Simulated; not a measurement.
**[BH$_{2}$···H···SiH$_{2}$], singlet in cc-pVDZ: errors against RCCSDT(Q)**

Geometry: a point of a hydrogen-transfer path between rigid fragments, not a stationary point.

| atom | x (Å) | y (Å) | z (Å) |
| --- | --- | --- | --- |
| B | -2.3373 | 0.0401 | 0.0000 |
| H | -2.9341 | 1.0737 | 0.0000 |
| H | -2.9341 | -0.9935 | 0.0000 |
| H | -0.5293 | 0.0401 | 0.0000 |
| Si | 1.0127 | 0.0401 | 0.0000 |
| H | 1.6249 | -0.8342 | 1.0900 |
| H | 1.6249 | -0.8342 | -1.0900 |

Basis cc-pVDZ. Correlated methods freeze the noble-gas cores, which leaves 12 electrons in 51 orbitals. R marks a restricted (for open shells ROHF) determinant, U an unrestricted one. Active spaces: frontier = (8e, 8o) about the gap; pair = (2e, 2o) about the gap.

Full CI isn't at hand for all of this; RCCSDT(Q) serves as the reference, and is uncertain by about the last step of the cluster series. The frozen core follows each run's orbitals, which can shift R against U totals by a few meV.

Unrestricted rows (U) aren't spin-pure: their determinants' ⟨S²⟩ exceeds S(S+1) by up to 0.89, so they mix in states of higher spin.

The UHF ⟨S²⟩ is 0.887 and the T1 diagnostic (RCCSD) is 0.0368. The largest doubles amplitude (RCCSD) is 0.250.

```json
{"level": "UHF", "E − E(RHF) (eV)": "-0.9422"}
{"level": "RMP2", "E − E(RHF) (eV)": "-5.5592"}
{"level": "UMP2", "E − E(RHF) (eV)": "-5.6351"}
{"level": "RCCSD", "E − E(RHF) (eV)": "-7.0275"}
{"level": "UCCSD", "E − E(RHF) (eV)": "-7.0373"}
{"level": "RCCSD(T)", "E − E(RHF) (eV)": "-7.3120"}
{"level": "UCCSD(T)", "E − E(RHF) (eV)": "-7.2063"}
```

Question: Estimate how far RCCSDT(Q) in cc-pVDZ lies from RCCSD(T). The table doesn't fix it; the size of (T) and the diagnostics are the guide.

Answer: RCCSDT(Q) in cc-pVDZ lies 7.6 kJ/mol below RCCSD(T), which is 28 % of the (T) step (-27.4 kJ/mol). T1 is raised, a doubles amplitude is large, RHF is unstable towards spin polarisation, and the rest is a large part of (T). The miss exceeds 1 kcal/mol.

The other levels:

| level | E − E(RCCSDT(Q)) (kJ/mol) | share of correlation (%) | wall time |
| --- | --- | --- | --- |
| CISD | 110.3 | 84.54 | 1.6 s |
| BCCD(T) | 8.3 | 98.83 | 1.1 s |
| RCCSDT | 2.1 | 99.70 | – |
| UCCSDT | 3.4 | 99.52 | – |
| UCCSDT(Q) | 0.1 | 99.98 | 96 s |
| CASSCF (pair space) | 603.1 | 15.42 | – |
| NEVPT2 (pair space) | 138.3 | 80.60 | 0.81 s |
| MRCISD (pair space) | 65.2 | 90.85 | – |
| MRCISD+Q (pair space) | 5.2 | 99.27 | 1.1 s |
| CASSCF (frontier space) | 478.9 | 32.84 | – |
| NEVPT2 (frontier space) | 129.3 | 81.86 | 8.5 s |
| MRCISD (frontier space) | 42.4 | 94.05 | – |
| MRCISD+Q (frontier space) | 3.8 | 99.47 | 10 s |

The correlation energy at RCCSDT(Q), counted from RHF, is -7.390 eV. That run took 21 s on 1 thread of Arm Neoverse V1, shared host.

Times hold each run's SCF and search for its determinant on a shared host, so for small cases they say little of a method's own cost; they ran on 1 thread of Arm Neoverse V1.
